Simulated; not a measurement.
Input (CCSD(T)/aug-cc-pVDZ):

Input:
```yaml
crystal:
  periodic: [false, false, false]
  atoms:
    - {symbol: C, position_ang: [-0.09071946, 0.00000000, 0.00000000]}
    - {symbol: H, position_ang: [0.27215839, 0.00000000, -1.03552753]}
    - {symbol: H, position_ang: [0.27215839, 0.00000000, 1.03552753]}
basis:
  gaussian:
    orbitals: aug-cc-pVDZ
total_charge: 1
magnetization: {spin_polarized: true, initial_magnetization: 1}
correlation: {method: ccsd_t, electrons: outside_noble_gas}
output: {forces: true}
```

Output:

```
Functional definition: HF
integrals: 0.02 GiB planned
406 factors; integrals over basis functions are off by at most 1.0e-3 eV
mean field: 0.06 GiB planned
mean field evaluation 1: about -1049.1057 eV, gradient 8.2e0 eV
mean field evaluation 2: about -1049.1056 eV, gradient 8.2e0 eV
mean field evaluation 4: about -1049.5912 eV, gradient 7.2e-1 eV
mean field evaluation 8: about -1049.5996 eV, gradient 7.6e-4 eV
mean field evaluation 16: about -1049.5996 eV, gradient 5.6e-2 eV
mean field evaluation 32: about -1049.1582 eV, gradient 1.8e0 eV
mean field evaluation 64: about -1048.6696 eV, gradient 2.0e0 eV
mean field -1049.59962059 eV, -38.5720746126 hartree, gradient 5.3e-7 eV, S^2 0.755857; 7 other end points of the search recorded, 0 dependent functions left out
determinant -1049.59962059 eV, -38.5720746126 hartree, with singles and doubles -1052.27733449 eV, -38.6704787835 hartree
determinant -1048.72232157 eV, -38.5398344681 hartree, with singles and doubles -1051.48126058 eV, -38.6412236068 hartree
1 core orbitals not correlated
reference -1049.59962059 eV, -38.5720746126 hartree; 3, 2 occupied and 37, 38 virtual orbitals, 406 factors
densities: 0.11 GiB planned
second order -2.09696258 eV of doubles, -0.00000000 eV of singles
coupled cluster: 0.10 GiB planned
cycle   1  -2.66193945 eV  change   -1.5e-1 eV  update   1.3e-2
cycle   2  -2.66893974 eV  change   -7.0e-3 eV  update   3.8e-3
cycle   3  -2.67204743 eV  change   -3.1e-3 eV  update   1.1e-3
cycle   4  -2.67262749 eV  change   -5.8e-4 eV  update   2.9e-4
cycle   5  -2.67272585 eV  change   -9.8e-5 eV  update   1.0e-4
cycle   6  -2.67276879 eV  change   -4.3e-5 eV  update   3.4e-5
cycle   7  -2.67278151 eV  change   -1.3e-5 eV  update   1.0e-5
cycle   8  -2.67278336 eV  change   -1.8e-6 eV  update   3.1e-6
cycle   9  -2.67278360 eV  change   -2.4e-7 eV  update   9.3e-7
cycle  10  -2.67278354 eV  change    6.5e-8 eV  update   2.9e-7
perturbative correction -0.03887906 eV, -0.0014287792 hartree
the calculation of the forces begins
Total energy: -1052.31128319 eV, -38.6717263750 hartree
Atom 0 at    -0.090719     0.000000     0.000000 Å, force    -0.360295     0.000000    -0.000000 eV/Å
Atom 1 at     0.272158     0.000000    -1.035528 Å, force     0.180147    -0.000000    -0.372150 eV/Å
Atom 2 at     0.272158     0.000000     1.035528 Å, force     0.180147    -0.000000     0.372150 eV/Å
Dipole moment:     0.102775    -0.000000     0.000000 e Å
```
